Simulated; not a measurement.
**Molecular dynamics of C3H6S**

Input file:

```yaml
crystal:
  periodic: [false, false, false]
  atoms:
    - { symbol: C, position_ang: [-0.476316, 0.788254, -0.916591] }
    - { symbol: C, position_ang: [-0.4477, -0.44995, -0.028196] }
    - { symbol: C, position_ang: [0.72156, -0.525695, 0.962087] }
    - { symbol: S, position_ang: [-1.506076, -1.67388, -0.204979] }
    - { symbol: H, position_ang: [-1.416506, 1.367097, -0.744957] }
    - { symbol: H, position_ang: [0.41646, 1.3993, -0.577864] }
    - { symbol: H, position_ang: [-0.356236, 0.571638, -1.939661] }
    - { symbol: H, position_ang: [0.473307, 0.043846, 1.868766] }
    - { symbol: H, position_ang: [0.929547, -1.565695, 1.19279] }
    - { symbol: H, position_ang: [1.578157, -0.040314, 0.470484] }
basis:
  gaussian: { orbitals: STO-3G }
hamiltonian:
  xc: pbe0
  dispersion: d4
md:
  timestep: 0.5
  n_steps: 100
  ensemble: nve
  temperature: 500.0
  initial_velocities: maxwell_boltzmann
  seed: 953646
scf:
  lower_state_search: "off"
```

Run as:

```bash
$ dft run input.yaml --threads 1 --pin off --max-ram 2048MiB --backend cpu --events-out ev --progress --plain --runs-dir out
```

It goes on from the last frame of an earlier run, with new velocities.

Output, in part (step lines, the closing report, with atoms numbered from 0):

```
md step     0: t =     0.00 fs  T =   500.0 K  F+E_penalty+E_count = -13877.93818579 eV  E_kin = 0.517040 eV  conserved = -13877.42114579 eV  (12 SCF iters)
[... lines left out ...]
Total energy: -13877.89235234 eV, -510.0031371753 hartree
Atom 0 at    -0.442695     0.840322    -0.910888 Å, force    -3.508141     0.400443     0.352726 eV/Å
Atom 1 at    -0.392765    -0.487283    -0.131165 Å, force    -1.275924    -0.987333    -0.061503 eV/Å
Atom 2 at     0.687133    -0.560258     0.920717 Å, force     1.142013     0.739678     0.464573 eV/Å
Atom 3 at    -1.517417    -1.673377    -0.154922 Å, force     0.437447     0.774319    -0.588985 eV/Å
Atom 4 at    -1.525536     1.130737    -1.203726 Å, force     1.846493    -0.770622     0.661073 eV/Å
Atom 5 at    -0.056146     1.680534    -0.343862 Å, force     0.407583     0.249293     0.493840 eV/Å
Atom 6 at     0.076301     0.805578    -1.834732 Å, force     1.197326    -0.313318    -1.491101 eV/Å
Atom 7 at     0.258808    -0.075251     1.797101 Å, force    -0.015688     0.246947     0.659824 eV/Å
Atom 8 at     0.995435    -1.560520     1.235000 Å, force    -0.227979    -0.320379    -0.258254 eV/Å
Atom 9 at     1.591598     0.015055     0.679637 Å, force    -0.003129    -0.019029    -0.232194 eV/Å
Dipole moment:     0.173825     0.224490     0.032638 e Å
```

The steps, from the saved trajectory:

| time (fs) | T (K) | potential energy less start (eV) | conserved less start (meV/atom) |
| --- | --- | --- | --- |
| 0.0 | 500 | 0.000 | 0.00 |
| 1.5 | 384 | 0.123 | 0.27 |
| 3.0 | 430 | 0.073 | 0.14 |
| 4.5 | 501 | -0.001 | -0.02 |
| 6.0 | 413 | 0.091 | 0.13 |
| 7.5 | 366 | 0.141 | 0.24 |
| 9.0 | 436 | 0.066 | -0.08 |
| 10.5 | 337 | 0.170 | 0.15 |
| 12.0 | 257 | 0.254 | 0.23 |
| 13.5 | 299 | 0.209 | 0.09 |
| 15.0 | 305 | 0.202 | 0.01 |
| 16.5 | 222 | 0.290 | 0.26 |
| 18.0 | 271 | 0.237 | 0.03 |
| 19.5 | 276 | 0.232 | 0.07 |
| 21.0 | 219 | 0.292 | 0.13 |
| 22.5 | 204 | 0.309 | 0.21 |
| 24.0 | 278 | 0.230 | 0.03 |
| 25.5 | 278 | 0.231 | 0.13 |
| 27.0 | 300 | 0.208 | 0.15 |
| 28.5 | 362 | 0.143 | 0.03 |
| 30.0 | 360 | 0.145 | 0.10 |
| 31.5 | 342 | 0.164 | 0.13 |
| 33.0 | 350 | 0.157 | 0.16 |
| 34.5 | 393 | 0.111 | 0.05 |
| 36.0 | 395 | 0.110 | 0.20 |
| 37.5 | 455 | 0.046 | 0.00 |
| 39.0 | 457 | 0.046 | 0.17 |
| 40.5 | 488 | 0.012 | 0.01 |
| 42.0 | 451 | 0.053 | 0.18 |
| 43.5 | 453 | 0.049 | 0.08 |
| 45.0 | 448 | 0.056 | 0.16 |
| 46.5 | 467 | 0.034 | 0.03 |
| 48.0 | 424 | 0.080 | 0.16 |
| 49.5 | 433 | 0.070 | 0.11 |

All steps were run. The conserved energy stayed within 0.3 meV per atom of its start (net change 0.0022 meV per atom), so the integration is sound. A run of 0.05 ps of so small a system gives no equilibrium averages. Limits of this set-up: minimal basis.

The same pairs are bonded in the first frame and the last. Pairs count as bonded within 1.25 times the sum of covalent radii (0.12 Å more for H–H).

Last frame:

```xyz
10
Properties=species:S:1:pos:R:3
C -0.443 0.840 -0.911
C -0.393 -0.487 -0.131
C 0.687 -0.560 0.921
S -1.517 -1.673 -0.155
H -1.526 1.131 -1.204
H -0.056 1.681 -0.344
H 0.076 0.806 -1.835
H 0.259 -0.075 1.797
H 0.995 -1.560 1.235
H 1.592 0.015 0.680
```

Time of the run: 6.3 min on 1 thread of Intel(R) Xeon(R) Processor @ 2.50GHz (Skylake/Cascade Lake), on a shared host, peak memory 0.093 GiB.
